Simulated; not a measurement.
The input, for the program:

```yaml
crystal:
  periodic: [false, false, false]
  atoms:
    - {symbol: B, position_ang: [0.000000, 0.000000, 0.088654]}
    - {symbol: O, position_ang: [0.000000, 0.000000, -1.109307]}
    - {symbol: H, position_ang: [0.000000, 0.000000, 1.020654]}
basis:
  gaussian: {orbitals: 6-31G}
magnetization: {spin_polarized: false}
correlation: {method: bccd, electrons: all}
scf: {lower_state_search: off}
output: {forces: true}
```

```sh
$ dft run in.yaml --threads 1 --pin off --events-out ev --progress --plain --max-ram 2393MiB
```

The program prints:

```
these checks for a lower state are left out or cut short: starts, cluster_reference, orbital_swaps, neighbouring_geometries, increment
233 factors; integrals over basis functions are off by at most 1.1e-4 eV
mean field evaluation 1: about -2719.8477 eV, gradient 3.9e1 eV
mean field evaluation 2: about -2719.8515 eV, gradient 3.9e1 eV
mean field evaluation 4: about -2723.2119 eV, gradient 1.8e0 eV
mean field evaluation 8: about -2723.2289 eV, gradient 4.1e-5 eV
mean field -2723.22893156 eV, -100.0768173641 hartree, gradient 2.0e-6 eV, S^2 0.000000; 0 other end points of the search recorded, 0 dependent functions left out
reference -2723.22893156 eV, -100.0768173641 hartree; 7, 7 occupied and 13, 13 virtual orbitals, 233 factors
second order -5.23025241 eV of doubles, -0.00000000 eV of singles
cycle   1  -4.82898814 eV  change    4.0e-1 eV  update   1.1e-1
cycle   2  -5.09463302 eV  change   -2.7e-1 eV  update   4.6e-2
cycle   3  -5.16274491 eV  change   -6.8e-2 eV  update   1.8e-2
cycle   4  -5.16522608 eV  change   -2.5e-3 eV  update   5.4e-3
cycle   5  -5.16715108 eV  change   -1.9e-3 eV  update   1.4e-3
cycle   6  -5.16796603 eV  change   -8.1e-4 eV  update   2.4e-4
cycle   7  -5.16792140 eV  change    4.5e-5 eV  update   7.3e-5
cycle   8  -5.16786137 eV  change    6.0e-5 eV  update   2.0e-5
cycle   9  -5.16787155 eV  change   -1.0e-5 eV  update   7.3e-6
cycle  10  -5.16786819 eV  change    3.4e-6 eV  update   1.6e-6
the calculation of the forces begins
mean field evaluation 16: about -2723.2289 eV, gradient 2.0e-6 eV
Total energy: -2728.39679976 eV, -100.2667330172 hartree
Atom 0 at     0.000000     0.000000     0.088654 Å, force    -0.000000     0.000000   -10.478513 eV/Å
Atom 1 at     0.000000     0.000000    -1.109307 Å, force    -0.000000     0.000000    -2.260725 eV/Å
Atom 2 at     0.000000     0.000000     1.020654 Å, force     0.000000    -0.000000    12.739238 eV/Å
Dipole moment:     0.000000     0.000000     0.533351 e Å
Checks for a lower state left out: starts, cluster_reference, orbital_swaps, neighbouring_geometries, increment
```

Forces (eV/Å):
```
B     0.000   0.000 -10.479
O     0.000   0.000  -2.261
H     0.000   0.000  12.739
```

Ran on 1 thread of Arm Neoverse V1, shared host: 0.3 s wall, 0.15 GiB peak host memory.
